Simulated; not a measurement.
# Bromine, solid Br2 (Cmce) under PBE: convergence with the Methfessel-Paxton smearing

A convergence test of the Methfessel-Paxton smearing width. The geometry was relaxed under PBE beforehand and stays fixed; 7 values are run, from 0.01 to 1.0 eV. Wanted are the values from which on the energy stays within 10 and 1 meV/atom, and the pressure within 0.5 GPa, of the narrowest run. Other settings stay, but some runs also write fields, which adds up to half to their time. Spin polarisation is left out.

Computed with an electronic-structure code (DFT PBE, plane waves with PAW, scalar-relativistic, unless a step says otherwise).

### 1 The starting structure

The structure is orthorhombic, space group Cmce (No. 64). Conventional cell: a = 8.586 Å, b = 4.269 Å, c = 8.733 Å, α = 90.00°, β = 90.00°, γ = 90.00°. Br (site symmetry m) has 1 Br at 2.39 Å as nearest neighbours.

As a file:

```xyz
4
Lattice="4.2931 -2.1344 0.0000 4.2931 2.1344 0.0000 0.0000 0.0000 8.7329" Properties=species:S:1:pos:R:3 pbc="T T T"
Br    4.2931   -1.5333    1.0329
Br    4.2931   -0.6011    5.3994
Br    4.2931    1.5333    7.7000
Br    4.2931    0.6011    3.3335
```

### 2 With a width of 0.01 eV

The run at 0.01 eV.

The input, input.yaml:

```yaml
crystal:
  lattice:
    - [4.2931159844, -2.134367528, 0.0]
    - [4.2931159844, 2.134367528, 0.0]
    - [0.0, 0.0, 8.7329383928]
  atoms:
    - { symbol: Br, position: [0.8591891476, 0.1408108524, 0.1182798855] }
    - { symbol: Br, position: [0.6408108524, 0.3591891476, 0.6182798855] }
    - { symbol: Br, position: [0.1408108524, 0.8591891476, 0.8817201145] }
    - { symbol: Br, position: [0.3591891476, 0.6408108524, 0.3817201145] }
hamiltonian:
  xc: pbe
  pseudopotentials:
    kind: paw
    paw:
      Br: "pseudopotentials/Br.paw"
basis:
  ecutwfc: 420
  fft_grid_basis: typed
kpoints:
  mp_grid: { grid: [8, 8, 4], shift: [0, 0, 0] }
magnetization:
  spin_polarized: false
scf:
  occupations: { method: methfessel_paxton, width: 0.01 }
  lower_state_search: "off"
output:
  stress: true
  write_density: true
  write_potential: true
  elf: true
  volumetric_format: npy
```

Run with:

```sh
$ dft run input.yaml --threads 1 --pin off --max-ram 3584MiB --backend cpu --events-out ev --progress --plain --runs-dir out
```

Standard output, cut to the lines that bear on the results:

```text
[...]
Pseudopotentials: kind: paw
Pseudopotential: Br, paw, valence charge 7, recommended cutoff 420 eV (normal), <dir>
Functional definition: PBE
[...]
Crystal: 4 atoms, lattice volume = 160.041 Å³
Basis set: ecut = 420 eV, 3097 PW (Γ)
Bands: 18, of which v1, the nominal top of the filled ones, is band 14 counted from 1 (13 counted from 0)
Symmetry: 8 space group operations
Space group: Cmce (ITA 64), of the structure as read, at distance tolerance 5.4e-5 Å
k-points: 63 of 256
[...]
SCF iter   1: F=—  HF=-11132.722459 eV  |F-HF|=—  |Δ(HF+E_count)|=         —  Δρ=1.09e-3  dr2=1.80e-3  ethr=1.77e-3  ⟨swp⟩=6.9  Hψ=6766  notcnv=0
[...]
SCF iter   6: F=-11132.725385 eV  HF=-11132.725385 eV  |F-HF|=3.23e-9  |Δ(HF+E_count)|=   2.11e-7  S|Δr|=    0.00e0  Δρ=1.99e-6  dr2=6.14e-9  ethr=3.57e-10  ⟨swp⟩=10.5  Hψ=9198  notcnv=0
[...]
SCF converged after 6 iterations
Stability not checked: this state was not tested for a lower state beside it, because cold or Methfessel-Paxton smearing, or corrected tetrahedra, fill the levels in a way that the test cannot read (fill_not_monotonic; see scf.lower_state_search)
Free energy (F): -11132.725385 eV
[...]
E sigma→0 (E₀):  -11132.725385 eV
Fermi energy:    1.015945 eV
Step filling:    the computed levels leave a gap of 1.3536 eV = 135.4 smearing widths at the electron count; against every level under it full and every level over it empty, smearing changes F+E_penalty+E_count by +0.00e0 meV and its σ→0 estimate by +0.00e0 meV
[...]
--- Stress (GPa, compression-positive) ---
        0.022423       0.000000       0.000000
        0.000000      -0.014446       0.000000
        0.000000       0.000000      -0.051765
  P = ⅓ Tr σ = -0.0146 GPa (-0.146 kbar)
--- Band table (eV; the first three rows and the last of 63) ---
  k-point 0: bands = ["-15.2939", "-14.7634", "-13.1423", "-12.1658", "-4.5366", "-3.2744", "-2.0120", "-1.8590", "-1.5370", "-1.4595", "-0.9493", "-0.4143", "-0.0877", "0.3391", "1.6928", "2.5849", "5.6745", "6.8640"]
[...]
```

Wall time 17 s (1 thread of Intel Xeon Platinum 8259CL at 2.50GHz (Skylake/Cascade Lake), shared host); peak memory 0.63 GiB.

### 3 With a width of 0.03 eV

The run at 0.03 eV.

input.yaml: that of step 2 with these lines changed.

```diff
@@ -24,3 +24,3 @@
 scf:
-  occupations: { method: methfessel_paxton, width: 0.01 }
+  occupations: { method: methfessel_paxton, width: 0.03 }
   lower_state_search: "off"
@@ -28,5 +28 @@
   stress: true
-  write_density: true
-  write_potential: true
-  elf: true
-  volumetric_format: npy
```

Run with:

```sh
$ dft run input.yaml --threads 1 --pin off --max-ram 3584MiB --backend cpu --events-out ev --progress --plain --runs-dir out
```

Standard output, cut to the lines that bear on the results:

```text
[...]
[... 3 set-up lines as earlier in the session ...]
[...]
Crystal: 4 atoms, lattice volume = 160.041 Å³
Basis set: ecut = 420 eV, 3097 PW (Γ)
Bands: 18, of which v1, the nominal top of the filled ones, is band 14 counted from 1 (13 counted from 0)
[... 2 set-up lines as earlier in the session ...]
k-points: 63 of 256
[...]
SCF iter   1: F=—  HF=-11132.722512 eV  |F-HF|=—  |Δ(HF+E_count)|=         —  Δρ=1.09e-3  dr2=1.80e-3  ethr=1.77e-3  ⟨swp⟩=6.7  Hψ=6724  notcnv=0
[...]
SCF iter   6: F=-11132.725385 eV  HF=-11132.725385 eV  |F-HF|=3.19e-9  |Δ(HF+E_count)|=   2.10e-7  S|Δr|=    0.00e0  Δρ=1.99e-6  dr2=6.14e-9  ethr=3.57e-10  ⟨swp⟩=5.0  Hψ=4760  notcnv=0
[...]
SCF converged after 6 iterations
Stability not checked: this state was not tested for a lower state beside it, because cold or Methfessel-Paxton smearing, or corrected tetrahedra, fill the levels in a way that the test cannot read (fill_not_monotonic; see scf.lower_state_search)
Free energy (F): -11132.725385 eV
[...]
E sigma→0 (E₀):  -11132.725385 eV
Fermi energy:    1.015944 eV
Step filling:    the computed levels leave a gap of 1.3536 eV = 45.1 smearing widths at the electron count; against every level under it full and every level over it empty, smearing changes F+E_penalty+E_count by +5.92e-223 meV and its σ→0 estimate by -1.50e-220 meV
[...]
--- Stress (GPa, compression-positive) ---
        0.022423       0.000000       0.000000
        0.000000      -0.014447       0.000000
        0.000000       0.000000      -0.051765
  P = ⅓ Tr σ = -0.0146 GPa (-0.146 kbar)
```

Wall time 11 s (1 thread of Intel Xeon Platinum 8259CL at 2.50GHz (Skylake/Cascade Lake), shared host); peak memory 0.62 GiB.

### 4 With a width of 0.1 eV

The run at 0.1 eV.

input.yaml: that of step 3 with these lines changed.

```diff
@@ -24,3 +24,3 @@
 scf:
-  occupations: { method: methfessel_paxton, width: 0.03 }
+  occupations: { method: methfessel_paxton, width: 0.1 }
   lower_state_search: "off"
```

Run with:

```sh
$ dft run input.yaml --threads 1 --pin off --max-ram 3584MiB --backend cpu --events-out ev --progress --plain --runs-dir out
```

Standard output, cut to the lines that bear on the results:

```text
[...]
[... 3 set-up lines as earlier in the session ...]
[...]
Crystal: 4 atoms, lattice volume = 160.041 Å³
Basis set: ecut = 420 eV, 3097 PW (Γ)
Bands: 18, of which v1, the nominal top of the filled ones, is band 14 counted from 1 (13 counted from 0)
[... 2 set-up lines as earlier in the session ...]
k-points: 63 of 256
[...]
SCF iter   1: F=—  HF=-11132.722520 eV  |F-HF|=—  |Δ(HF+E_count)|=         —  Δρ=1.09e-3  dr2=1.80e-3  ethr=1.77e-3  ⟨swp⟩=6.2  Hψ=6558  notcnv=0
[...]
SCF iter   6: F=-11132.725385 eV  HF=-11132.725385 eV  |F-HF|=3.19e-9  |Δ(HF+E_count)|=   2.10e-7  S|Δr|=    0.00e0  Δρ=1.98e-6  dr2=6.11e-9  ethr=3.57e-10  ⟨swp⟩=5.0  Hψ=4760  notcnv=0
[...]
SCF converged after 6 iterations
Stability not checked: this state was not tested for a lower state beside it, because cold or Methfessel-Paxton smearing, or corrected tetrahedra, fill the levels in a way that the test cannot read (fill_not_monotonic; see scf.lower_state_search)
Free energy (F): -11132.725385 eV
[...]
E sigma→0 (E₀):  -11132.725385 eV
Fermi energy:    1.013129 eV
Step filling:    the computed levels leave a gap of 1.3536 eV = 13.5 smearing widths at the electron count; against every level under it full and every level over it empty, smearing changes F+E_penalty+E_count by +6.03e-21 meV and its σ→0 estimate by -1.36e-19 meV
[...]
--- Stress (GPa, compression-positive) ---
        0.022423       0.000000       0.000000
        0.000000      -0.014447       0.000000
        0.000000       0.000000      -0.051766
  P = ⅓ Tr σ = -0.0146 GPa (-0.146 kbar)
```

Run time: 11 s. Hardware: 1 thread of Intel Xeon Platinum 8259CL at 2.50GHz (Skylake/Cascade Lake), shared host; peak memory 0.63 GiB.

### 5 With a width of 0.2 eV

The run at 0.2 eV.

input.yaml: that of step 4 with these lines changed.

```diff
@@ -24,3 +24,3 @@
 scf:
-  occupations: { method: methfessel_paxton, width: 0.1 }
+  occupations: { method: methfessel_paxton, width: 0.2 }
   lower_state_search: "off"
```

Run with:

```sh
$ dft run input.yaml --threads 1 --pin off --max-ram 3584MiB --backend cpu --events-out ev --progress --plain --runs-dir out
```

Standard output, cut to the lines that bear on the results:

```text
[...]
[... 3 set-up lines as earlier in the session ...]
[...]
Crystal: 4 atoms, lattice volume = 160.041 Å³
Basis set: ecut = 420 eV, 3097 PW (Γ)
Bands: 18, of which v1, the nominal top of the filled ones, is band 14 counted from 1 (13 counted from 0)
[... 2 set-up lines as earlier in the session ...]
k-points: 63 of 256
[...]
SCF iter   1: F=—  HF=-11132.722258 eV  |F-HF|=—  |Δ(HF+E_count)|=         —  Δρ=1.09e-3  dr2=1.78e-3  ethr=1.77e-3  ⟨swp⟩=5.9  Hψ=6298  notcnv=0
[...]
SCF iter   6: F=-11132.725385 eV  HF=-11132.725385 eV  |F-HF|=2.96e-9  |Δ(HF+E_count)|=   2.16e-7  S|Δr|=    0.00e0  Δρ=2.08e-6  dr2=6.89e-9  ethr=3.57e-10  ⟨swp⟩=5.0  Hψ=4757  notcnv=0
[...]
SCF converged after 6 iterations
Stability not checked: this state was not tested for a lower state beside it, because cold or Methfessel-Paxton smearing, or corrected tetrahedra, fill the levels in a way that the test cannot read (fill_not_monotonic; see scf.lower_state_search)
Free energy (F): -11132.725385 eV
[...]
E sigma→0 (E₀):  -11132.725385 eV
Entropy (-TS):   0.000001 eV (0.000 meV/atom)
Fermi energy:    1.001990 eV
Step filling:    the computed levels leave a gap of 1.3536 eV = 6.8 smearing widths at the electron count; against every level under it full and every level over it empty, smearing changes F+E_penalty+E_count by +3.25e-5 meV and its σ→0 estimate by -1.78e-4 meV
[...]
--- Stress (GPa, compression-positive) ---
        0.022421       0.000000       0.000000
        0.000000      -0.014447       0.000000
        0.000000       0.000000      -0.051767
  P = ⅓ Tr σ = -0.0146 GPa (-0.146 kbar)
```

Run time: 13 s. Hardware: 1 thread of Intel Xeon Platinum 8259CL at 2.50GHz (Skylake/Cascade Lake), shared host; peak memory 0.63 GiB.

### 6 With a width of 0.3 eV

The run at 0.3 eV.

input.yaml: that of step 5 with these lines changed.

```diff
@@ -24,3 +24,3 @@
 scf:
-  occupations: { method: methfessel_paxton, width: 0.2 }
+  occupations: { method: methfessel_paxton, width: 0.3 }
   lower_state_search: "off"
@@ -28 +28,5 @@
   stress: true
+  write_density: true
+  write_potential: true
+  elf: true
+  volumetric_format: npy
```

Run with:

```sh
$ dft run input.yaml --threads 1 --pin off --max-ram 3584MiB --backend cpu --events-out ev --progress --plain --runs-dir out
```

Standard output, cut to the lines that bear on the results:

```text
[...]
[... 3 set-up lines as earlier in the session ...]
[...]
Crystal: 4 atoms, lattice volume = 160.041 Å³
Basis set: ecut = 420 eV, 3097 PW (Γ)
Bands: 18, of which v1, the nominal top of the filled ones, is band 14 counted from 1 (13 counted from 0)
[... 2 set-up lines as earlier in the session ...]
k-points: 63 of 256
[...]
SCF iter   1: F=—  HF=-11132.722571 eV  |F-HF|=—  |Δ(HF+E_count)|=         —  Δρ=1.09e-3  dr2=1.80e-3  ethr=1.77e-3  ⟨swp⟩=5.6  Hψ=6228  notcnv=0
[...]
SCF iter   6: F=-11132.725318 eV  HF=-11132.725318 eV  |F-HF|=3.32e-9  |Δ(HF+E_count)|=   2.08e-7  S|Δr|=    0.00e0  Δρ=1.90e-6  dr2=5.65e-9  ethr=3.57e-10  ⟨swp⟩=11.4  Hψ=9805  notcnv=0
[...]
WARN: on these k-points the computed levels leave a gap of 1.3535 eV at the electron count, 4.5 widths of the methfessel_paxton smearing (0.3000 eV); against the step filling of these same bands (every level under the gap full, every level over it empty) smearing changes [...]
SCF converged after 6 iterations
Stability not checked: this state was not tested for a lower state beside it, because cold or Methfessel-Paxton smearing, or corrected tetrahedra, fill the levels in a way that the test cannot read (fill_not_monotonic; see scf.lower_state_search)
Free energy (F): -11132.725318 eV
[...]
E sigma→0 (E₀):  -11132.725540 eV
Entropy (-TS):   0.000886 eV (0.221 meV/atom)
Fermi energy:    1.006123 eV
Step filling:    the computed levels leave a gap of 1.3535 eV = 4.5 smearing widths at the electron count; against every level under it full and every level over it empty, smearing changes F+E_penalty+E_count by +0.067 meV and its σ→0 estimate by -0.155 meV
[...]
--- Stress (GPa, compression-positive) ---
        0.022425       0.000000       0.000000
        0.000000      -0.014747       0.000000
        0.000000       0.000000      -0.055724
  P = ⅓ Tr σ = -0.0160 GPa (-0.160 kbar)
--- Band table (eV; the first three rows and the last of 63) ---
  k-point 0: bands = ["-15.2940", "-14.7635", "-13.1423", "-12.1658", "-4.5367", "-3.2746", "-2.0120", "-1.8591", "-1.5371", "-1.4594", "-0.9493", "-0.4142", "-0.0878", "0.3392", "1.6926", "2.5848", "5.6745", "6.8640"]
[...]
```

It took 13 s on 1 thread of Intel Xeon Platinum 8259CL at 2.50GHz (Skylake/Cascade Lake), shared host; peak memory 0.63 GiB.

### 7 With a width of 0.6 eV

The run at 0.6 eV.

input.yaml: that of step 6 with these lines changed.

```diff
@@ -24,3 +24,3 @@
 scf:
-  occupations: { method: methfessel_paxton, width: 0.3 }
+  occupations: { method: methfessel_paxton, width: 0.6 }
   lower_state_search: "off"
```

Run with:

```sh
$ dft run input.yaml --threads 1 --pin off --max-ram 3584MiB --backend cpu --events-out ev --progress --plain --runs-dir out
```

Standard output, cut to the lines that bear on the results:

```text
band count auto-derived: 20 (N_el = 28.0; filled up to band 14; 18 by the electrons, moments and atoms)
[...]
[... 3 set-up lines as earlier in the session ...]
[...]
Crystal: 4 atoms, lattice volume = 160.041 Å³
Basis set: ecut = 420 eV, 3097 PW (Γ)
Bands: 20, of which v1, the nominal top of the filled ones, is band 14 counted from 1 (13 counted from 0)
[... 2 set-up lines as earlier in the session ...]
k-points: 63 of 256
[...]
SCF iter   1: F=—  HF=-11132.699805 eV  |F-HF|=—  |Δ(HF+E_count)|=         —  Δρ=1.35e-3  dr2=2.54e-3  ethr=1.77e-3  ⟨swp⟩=5.5  Hψ=6790  notcnv=0
[...]
Free energy (F): -11132.702001 eV
[...]
E sigma→0 (E₀):  -11132.733203 eV
Entropy (-TS):   0.124809 eV (31.202 meV/atom)
Fermi energy:    1.118255 eV
Step filling:    the computed levels leave a gap of 1.3417 eV = 2.2 smearing widths at the electron count; against every level under it full and every level over it empty, smearing changes F+E_penalty+E_count by +23.605 meV and its σ→0 estimate by -7.597 meV
[...]
--- Stress (GPa, compression-positive) ---
        0.024018       0.000000       0.000000
        0.000000      -0.139719       0.000000
        0.000000       0.000000      -0.404857
  P = ⅓ Tr σ = -0.1735 GPa (-1.735 kbar)
--- Band table (eV; the first three rows and the last of 63) ---
  k-point 0: bands = ["-15.3004", "-14.7702", "-13.1465", "-12.1696", "-4.5477", "-3.2845", "-2.0109", "-1.8642", "-1.5415", "-1.4582", "-0.9531", "-0.4120", "-0.0907", "0.3419", "1.6837", "2.5756", "5.6772", "6.8635", "7.5347", "8.0210"]
[...]
```

It took 14 s on 1 thread of Intel Xeon Platinum 8259CL at 2.50GHz (Skylake/Cascade Lake), shared host; peak memory 0.63 GiB.

### 8 With a width of 1.0 eV

The run at 1.0 eV.

input.yaml: that of step 7 with these lines changed.

```diff
@@ -24,3 +24,3 @@
 scf:
-  occupations: { method: methfessel_paxton, width: 0.6 }
+  occupations: { method: methfessel_paxton, width: 1.0 }
   lower_state_search: "off"
@@ -28,5 +28 @@
   stress: true
-  write_density: true
-  write_potential: true
-  elf: true
-  volumetric_format: npy
```

Run with:

```sh
$ dft run input.yaml --threads 1 --pin off --max-ram 3584MiB --backend cpu --events-out ev --progress --plain --runs-dir out
```

Standard output, cut to the lines that bear on the results:

```text
band count auto-derived: 22 (N_el = 28.0; filled up to band 14; 18 by the electrons, moments and atoms)
[...]
[... 3 set-up lines as earlier in the session ...]
[...]
Crystal: 4 atoms, lattice volume = 160.041 Å³
Basis set: ecut = 420 eV, 3097 PW (Γ)
Bands: 22, of which v1, the nominal top of the filled ones, is band 14 counted from 1 (13 counted from 0)
[... 2 set-up lines as earlier in the session ...]
k-points: 63 of 256
[...]
SCF iter   1: F=—  HF=-11132.508338 eV  |F-HF|=—  |Δ(HF+E_count)|=         —  Δρ=1.72e-3  dr2=3.67e-3  ethr=1.77e-3  ⟨swp⟩=5.6  Hψ=7411  notcnv=0
[...]
SCF iter   6: F=-11132.510007 eV  HF=-11132.510007 eV  |F-HF|=2.23e-9  |Δ(HF+E_count)|=   4.33e-8  S|Δr|=    0.00e0  Δρ=2.42e-6  dr2=8.05e-9  ethr=3.23e-10  ⟨swp⟩=3.0  Hψ=5295  notcnv=0
[...]
SCF converged after 6 iterations
Stability not checked: this state was not tested for a lower state beside it, because cold or Methfessel-Paxton smearing, or corrected tetrahedra, fill the levels in a way that the test cannot read (fill_not_monotonic; see scf.lower_state_search)
Free energy (F): -11132.510007 eV
[...]
E sigma→0 (E₀):  -11132.642145 eV
Entropy (-TS):   0.528553 eV (132.138 meV/atom)
Fermi energy:    0.823048 eV
Step filling:    the computed levels leave a gap of 1.3379 eV = 1.3 smearing widths at the electron count; against every level under it full and every level over it empty, smearing changes F+E_penalty+E_count by +215.997 meV and its σ→0 estimate by +83.859 meV
[...]
--- Stress (GPa, compression-positive) ---
        0.019684       0.000000       0.000000
        0.000000      -0.540265       0.000000
        0.000000       0.000000      -1.037419
  P = ⅓ Tr σ = -0.5193 GPa (-5.193 kbar)
```

It took 14 s on 1 thread of Intel Xeon Platinum 8259CL at 2.50GHz (Skylake/Cascade Lake), shared host; peak memory 0.64 GiB.

### 9 The series

Differences are taken from the run at 0.01 eV.

| smearing (eV) | F (meV/atom) | E(σ → 0) (meV/atom) | P (GPa) | SCF cycles | CPU time |
| --- | --- | --- | --- | --- | --- |
| 0.01 | 0.00 | 0.00 | -0.01 | 6 | 17 s |
| 0.03 | 0.00 | 0.00 | -0.01 | 6 | 11 s |
| 0.1 | 0.00 | 0.00 | -0.01 | 6 | 11 s |
| 0.2 | 0.00 | 0.00 | -0.01 | 6 | 13 s |
| 0.3 | 0.02 | -0.04 | -0.02 | 6 | 13 s |
| 0.6 | 5.85 | -1.95 | -0.17 | 6 | 14 s |
| 1.0 | 53.84 | 20.81 | -0.52 | 6 | 14 s |

### 10 Summary of results

```
                                  quantity         value
energy stays within 10 meV/atom of 0.01 eV  up to 0.6 eV
            energy stays within 1 meV/atom  up to 0.3 eV
             pressure stays within 0.5 GPa  up to 0.6 eV
                       pressure at 0.01 eV     -0.01 GPa
```

What this shows: At 1.0 eV the energy differs by +20.8 meV/atom and the pressure by -0.5 GPa. The free energy F moves by +53.8 meV/atom over the range, and the estimate for σ → 0 by +20.8. While the width stays far under the gap, it changes nothing. The cell taken over is 25 % larger than the measured one (31.89 Å³/atom, COD); without dispersion its layers, chains or molecules have drifted apart, so it no longer stands for the bulk solid.
